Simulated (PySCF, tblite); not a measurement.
# H₉O₅−, an ion with solvent molecules: NMR shifts, interaction energy, spin-spin couplings and core binding energies, part 3 of 4

tblite 0.8.0 and PySCF 2.14.0. Atoms count from 0, parts from 1. Earlier steps stand in the parts before.

## 6. Counterpoise and decomposition: PBE0-D3(BJ)/def2-SVPD

The job: settings as JSON, then the geometry in Å.

```
{"job": {"kind": "inter", "xc": "PBE0", "basis": "def2-SVPD", "disp": "d3bj"}, "charge": -1, "multiplicity": 1, "parts": [{"atoms": "0-1", "charge": -1, "multiplicity": 1}, {"atoms": "2-4", "charge": 0, "multiplicity": 1}, {"atoms": "5-7", "charge": 0, "multiplicity": 1}, {"atoms": "8-10", "charge": 0, "multiplicity": 1}, {"atoms": "11-13", "charge": 0, "multiplicity": 1}]}
O      0.456078     0.271670    -0.529419
H     -0.446176     0.262557    -0.856665
O      0.986719    -1.629707     1.117660
H      1.695738    -1.225158     1.622555
H      0.715319    -0.894145     0.459499
O      2.066815    -0.420444    -2.394296
H      1.396283    -0.120678    -1.676925
H      2.817758     0.161744    -2.263968
O      0.651444     2.129216     1.306295
H      0.338332     1.629659     2.063264
H      0.588859     1.460540     0.551539
O      2.528369    -2.874421    -0.992875
H      2.436909    -2.104368    -1.584905
H      1.989647    -2.607984    -0.226451
```

Level: PBE0-D3(BJ)/def2-SVPD interaction energy, counterpoise and uncorrected, gas phase.

The log of the run:

```text
part 1, own basis, geometry of the cluster
coarse grid: 1712 points
cycle   1  E = -75.4323040835  dE =  2.192e-02  |g| = 9.573e-01  |ddm| = 1.083e+00
cycle   2  E = -73.7729939886  dE =  1.659e+00  |g| = 2.626e+00  |ddm| = 2.730e+00
cycle   3  E = -75.6435133883  dE = -1.871e+00  |g| = 9.856e-02  |ddm| = 2.337e+00
cycle   4  E = -75.6468670845  dE = -3.354e-03  |g| = 2.168e-02  |ddm| = 1.342e-01
cycle   5  E = -75.6469595500  dE = -9.247e-05  |g| = 5.411e-03  |ddm| = 1.588e-02
cycle   6  E = -75.6469647969  dE = -5.247e-06  |g| = 1.550e-03  |ddm| = 2.309e-03
final grid: 16584 points
cycle   7  E = -75.6623610902  dE =  7.041e-06  |g| = 8.945e-03  |ddm| = 1.179e-02
cycle   8  E = -75.6622999188  dE =  6.117e-05  |g| = 1.946e-02  |ddm| = 1.733e-02
cycle   9  E = -75.6623773842  dE = -7.747e-05  |g| = 1.023e-04  |ddm| = 1.176e-02
cycle  10  E = -75.6623773869  dE = -2.720e-09  |g| = 2.906e-05  |ddm| = 1.106e-04
cycle  11  E = -75.6623773871  dE = -2.152e-10  |g| = 2.566e-06  |ddm| = 2.416e-05
converged SCF energy = -75.6623773871

part 2, own basis, geometry of the cluster
coarse grid: 2328 points
cycle   1  E = -76.2073279106  dE = -5.192e-02  |g| = 5.980e-01  |ddm| = 1.331e+00
cycle   2  E = -76.0960058855  dE =  1.113e-01  |g| = 9.653e-01  |ddm| = 8.791e-01
cycle   3  E = -76.2776475757  dE = -1.816e-01  |g| = 2.976e-02  |ddm| = 5.351e-01
cycle   4  E = -76.2778230418  dE = -1.755e-04  |g| = 4.665e-03  |ddm| = 2.011e-02
cycle   5  E = -76.2778267632  dE = -3.721e-06  |g| = 6.476e-04  |ddm| = 2.660e-03
final grid: 21952 points
cycle   6  E = -76.2922956334  dE = -7.486e-06  |g| = 4.131e-03  |ddm| = 1.141e-02
cycle   7  E = -76.2922915125  dE =  4.121e-06  |g| = 6.248e-03  |ddm| = 5.812e-03
cycle   8  E = -76.2922987502  dE = -7.238e-06  |g| = 9.032e-05  |ddm| = 3.469e-03
cycle   9  E = -76.2922987519  dE = -1.690e-09  |g| = 2.278e-05  |ddm| = 7.847e-05
cycle  10  E = -76.2922987520  dE = -1.188e-10  |g| = 1.897e-06  |ddm| = 1.914e-05
converged SCF energy = -76.2922987520

part 3, own basis, geometry of the cluster
coarse grid: 2328 points
cycle   1  E = -76.2070053666  dE = -5.314e-02  |g| = 5.982e-01  |ddm| = 1.330e+00
cycle   2  E = -76.0950900623  dE =  1.119e-01  |g| = 9.668e-01  |ddm| = 8.794e-01
cycle   3  E = -76.2774138659  dE = -1.823e-01  |g| = 2.981e-02  |ddm| = 5.355e-01
cycle   4  E = -76.2775900413  dE = -1.762e-04  |g| = 4.680e-03  |ddm| = 2.014e-02
cycle   5  E = -76.2775937832  dE = -3.742e-06  |g| = 6.504e-04  |ddm| = 2.659e-03
final grid: 21952 points
cycle   6  E = -76.2919886143  dE = -7.448e-06  |g| = 4.111e-03  |ddm| = 1.140e-02
cycle   7  E = -76.2919845090  dE =  4.105e-06  |g| = 6.229e-03  |ddm| = 5.793e-03
cycle   8  E = -76.2919917063  dE = -7.197e-06  |g| = 8.207e-05  |ddm| = 3.454e-03
cycle   9  E = -76.2919917077  dE = -1.477e-09  |g| = 2.068e-05  |ddm| = 7.492e-05
cycle  10  E = -76.2919917078  dE = -9.985e-11  |g| = 1.975e-06  |ddm| = 1.798e-05
converged SCF energy = -76.2919917078

part 4, own basis, geometry of the cluster
coarse grid: 2328 points
cycle   1  E = -76.2088500476  dE = -4.459e-02  |g| = 5.981e-01  |ddm| = 1.339e+00
cycle   2  E = -76.1007961793  dE =  1.081e-01  |g| = 9.575e-01  |ddm| = 8.758e-01
cycle   3  E = -76.2788583119  dE = -1.781e-01  |g| = 2.955e-02  |ddm| = 5.316e-01
cycle   4  E = -76.2790307594  dE = -1.724e-04  |g| = 4.573e-03  |ddm| = 1.989e-02
cycle   5  E = -76.2790343362  dE = -3.577e-06  |g| = 6.316e-04  |ddm| = 2.614e-03
final grid: 21952 points
cycle   6  E = -76.2934879588  dE = -7.592e-06  |g| = 3.923e-03  |ddm| = 1.149e-02
cycle   7  E = -76.2934843616  dE =  3.597e-06  |g| = 5.884e-03  |ddm| = 5.508e-03
cycle   8  E = -76.2934907593  dE = -6.398e-06  |g| = 7.828e-05  |ddm| = 3.271e-03
cycle   9  E = -76.2934907606  dE = -1.359e-09  |g| = 1.784e-05  |ddm| = 6.887e-05
cycle  10  E = -76.2934907607  dE = -7.276e-11  |g| = 2.031e-06  |ddm| = 1.528e-05
converged SCF energy = -76.2934907607

part 5, own basis, geometry of the cluster
coarse grid: 2328 points
cycle   1  E = -76.2109309841  dE = -3.343e-02  |g| = 5.984e-01  |ddm| = 1.350e+00
cycle   2  E = -76.1073136050  dE =  1.036e-01  |g| = 9.469e-01  |ddm| = 8.720e-01
cycle   3  E = -76.2805285747  dE = -1.732e-01  |g| = 2.923e-02  |ddm| = 5.272e-01
cycle   4  E = -76.2806966139  dE = -1.680e-04  |g| = 4.446e-03  |ddm| = 1.962e-02
cycle   5  E = -76.2806999987  dE = -3.385e-06  |g| = 6.085e-04  |ddm| = 2.564e-03
final grid: 21952 points
cycle   6  E = -76.2951709426  dE = -7.362e-06  |g| = 3.562e-03  |ddm| = 1.136e-02
cycle   7  E = -76.2951681424  dE =  2.800e-06  |g| = 5.266e-03  |ddm| = 4.994e-03
cycle   8  E = -76.2951732427  dE = -5.100e-06  |g| = 7.522e-05  |ddm| = 2.938e-03
cycle   9  E = -76.2951732441  dE = -1.370e-09  |g| = 1.131e-05  |ddm| = 6.614e-05
cycle  10  E = -76.2951732441  dE = -3.124e-11  |g| = 2.270e-06  |ddm| = 1.067e-05
converged SCF energy = -76.2951732441

part 1, own basis, relaxed alone
coarse grid: 1712 points
cycle   1  E = -75.4321972130  dE =  1.960e-02  |g| = 9.575e-01  |ddm| = 1.080e+00
cycle   2  E = -73.7666281166  dE =  1.666e+00  |g| = 2.629e+00  |ddm| = 2.722e+00
cycle   3  E = -75.6436754940  dE = -1.877e+00  |g| = 9.868e-02  |ddm| = 2.329e+00
cycle   4  E = -75.6470346291  dE = -3.359e-03  |g| = 2.163e-02  |ddm| = 1.340e-01
cycle   5  E = -75.6471270673  dE = -9.244e-05  |g| = 5.322e-03  |ddm| = 1.590e-02
cycle   6  E = -75.6471321449  dE = -5.078e-06  |g| = 1.528e-03  |ddm| = 2.271e-03
final grid: 16584 points
cycle   7  E = -75.6623791057  dE =  5.984e-06  |g| = 8.382e-03  |ddm| = 1.060e-02
cycle   8  E = -75.6623251693  dE =  5.394e-05  |g| = 1.826e-02  |ddm| = 1.628e-02
cycle   9  E = -75.6623934103  dE = -6.824e-05  |g| = 9.779e-05  |ddm| = 1.102e-02
cycle  10  E = -75.6623934128  dE = -2.462e-09  |g| = 2.744e-05  |ddm| = 1.082e-04
cycle  11  E = -75.6623934130  dE = -1.906e-10  |g| = 2.472e-06  |ddm| = 2.365e-05
converged SCF energy = -75.6623934130

part 2, own basis, relaxed alone
coarse grid: 2328 points
cycle   1  E = -76.2117751542  dE = -1.765e-02  |g| = 6.001e-01  |ddm| = 1.365e+00
cycle   2  E = -76.1143732998  dE =  9.740e-02  |g| = 9.322e-01  |ddm| = 8.597e-01
cycle   3  E = -76.2809869957  dE = -1.666e-01  |g| = 2.875e-02  |ddm| = 5.167e-01
cycle   4  E = -76.2811492715  dE = -1.623e-04  |g| = 4.280e-03  |ddm| = 1.914e-02
cycle   5  E = -76.2811523771  dE = -3.106e-06  |g| = 5.767e-04  |ddm| = 2.430e-03
final grid: 21952 points
cycle   6  E = -76.2956798442  dE = -7.577e-06  |g| = 3.595e-03  |ddm| = 1.265e-02
cycle   7  E = -76.2956771631  dE =  2.681e-06  |g| = 5.246e-03  |ddm| = 5.051e-03
cycle   8  E = -76.2956821939  dE = -5.031e-06  |g| = 5.760e-05  |ddm| = 2.908e-03
cycle   9  E = -76.2956821949  dE = -9.546e-10  |g| = 4.457e-06  |ddm| = 6.059e-05
converged SCF energy = -76.2956821949

part 3, own basis, relaxed alone: E = -76.2956821949 (as before)

part 4, own basis, relaxed alone: E = -76.2956821949 (as before)

part 5, own basis, relaxed alone: E = -76.2956821949 (as before)

cluster
final grid: 104392 points
cycle   1  E = -380.9763543266  dE = -1.033e-01  |g| = 2.146e-01  |ddm| = 1.714e+00
cycle   2  E = -380.9673489508  dE =  9.005e-03  |g| = 3.255e-01  |ddm| = 4.610e-01
cycle   3  E = -380.9872401312  dE = -1.989e-02  |g| = 3.163e-02  |ddm| = 2.204e-01
cycle   4  E = -380.9873939801  dE = -1.538e-04  |g| = 1.676e-02  |ddm| = 3.438e-02
cycle   5  E = -380.9874422059  dE = -4.823e-05  |g| = 4.979e-03  |ddm| = 1.411e-02
cycle   6  E = -380.9874471044  dE = -4.899e-06  |g| = 8.175e-04  |ddm| = 4.953e-03
cycle   7  E = -380.9874472061  dE = -1.017e-07  |g| = 4.120e-04  |ddm| = 8.040e-04
cycle   8  E = -380.9874472376  dE = -3.150e-08  |g| = 3.813e-05  |ddm| = 3.006e-04
cycle   9  E = -380.9874472379  dE = -2.802e-10  |g| = 1.652e-05  |ddm| = 5.058e-05
converged SCF energy = -380.9874472379

part 1 in the basis of the cluster
final grid: 104392 points
cycle   1  E = -75.6639288706  dE = -1.543e-03  |g| = 1.015e-02  |ddm| = 7.041e-01
cycle   2  E = -75.6638812715  dE =  4.760e-05  |g| = 2.041e-02  |ddm| = 5.484e-02
cycle   3  E = -75.6639666285  dE = -8.536e-05  |g| = 1.464e-03  |ddm| = 2.769e-02
cycle   4  E = -75.6639674274  dE = -7.989e-07  |g| = 8.194e-05  |ddm| = 9.104e-03
cycle   5  E = -75.6639674317  dE = -4.314e-09  |g| = 2.238e-05  |ddm| = 6.532e-04
cycle   6  E = -75.6639674321  dE = -3.241e-10  |g| = 4.853e-06  |ddm| = 1.671e-04
converged SCF energy = -75.6639674321

part 2 in the basis of the cluster
final grid: 104392 points
cycle   1  E = -76.2932638561  dE = -9.670e-04  |g| = 2.109e-03  |ddm| = 6.232e-01
cycle   2  E = -76.2932655819  dE = -1.726e-06  |g| = 2.435e-04  |ddm| = 3.016e-02
cycle   3  E = -76.2932655840  dE = -2.098e-09  |g| = 2.895e-04  |ddm| = 1.884e-03
cycle   4  E = -76.2932655990  dE = -1.494e-08  |g| = 4.072e-05  |ddm| = 2.156e-04
cycle   5  E = -76.2932655993  dE = -3.178e-10  |g| = 2.878e-06  |ddm| = 3.717e-05
converged SCF energy = -76.2932655993

part 3 in the basis of the cluster
final grid: 104392 points
cycle   1  E = -76.2929946967  dE = -1.006e-03  |g| = 2.162e-03  |ddm| = 6.521e-01
cycle   2  E = -76.2929965045  dE = -1.808e-06  |g| = 1.901e-04  |ddm| = 3.121e-02
cycle   3  E = -76.2929965153  dE = -1.081e-08  |g| = 1.150e-04  |ddm| = 1.964e-03
cycle   4  E = -76.2929965171  dE = -1.803e-09  |g| = 5.586e-05  |ddm| = 1.096e-04
cycle   5  E = -76.2929965177  dE = -5.795e-10  |g| = 4.301e-06  |ddm| = 3.931e-05
converged SCF energy = -76.2929965177

part 4 in the basis of the cluster
final grid: 104392 points
cycle   1  E = -76.2940385696  dE = -5.504e-04  |g| = 1.347e-03  |ddm| = 5.488e-01
cycle   2  E = -76.2940393439  dE = -7.743e-07  |g| = 1.665e-04  |ddm| = 2.528e-02
cycle   3  E = -76.2940393422  dE =  1.679e-09  |g| = 2.292e-04  |ddm| = 1.411e-03
cycle   4  E = -76.2940393518  dE = -9.597e-09  |g| = 1.016e-05  |ddm| = 1.447e-04
cycle   5  E = -76.2940393518  dE = -2.188e-11  |g| = 2.045e-06  |ddm| = 1.804e-05
converged SCF energy = -76.2940393518

part 5 in the basis of the cluster
final grid: 104392 points
cycle   1  E = -76.2957167940  dE = -5.454e-04  |g| = 1.084e-03  |ddm| = 4.327e-01
cycle   2  E = -76.2957173056  dE = -5.117e-07  |g| = 1.270e-04  |ddm| = 1.574e-02
cycle   3  E = -76.2957173046  dE =  1.044e-09  |g| = 1.789e-04  |ddm| = 9.018e-04
cycle   4  E = -76.2957173104  dE = -5.833e-09  |g| = 3.627e-06  |ddm| = 1.100e-04
cycle   5  E = -76.2957173104  dE = -4.292e-12  |g| = 1.197e-06  |ddm| = 2.169e-05
converged SCF energy = -76.2957173104

Interaction energy (kcal/mol)
  counterpoise      -95.224
  uncorrected       -98.146
  dispersion part    -2.691
  deformation         6.143
  binding           -89.081

Decomposition of the uncorrected value (kcal/mol)
  electrostatic    -142.104
  Pauli             118.453
  orbital           -71.803
  dispersion         -2.691

Charge of each part in the cluster: -0.854 -0.029 -0.024 -0.035 -0.059
```

Run time: 18 s. Hardware: 1 thread of AMD EPYC 9R45, shared host; peak memory 0.74 GiB.

Counterpoise interaction energy: -95.22 kcal/mol.

(Continued in part 4 of 4.)
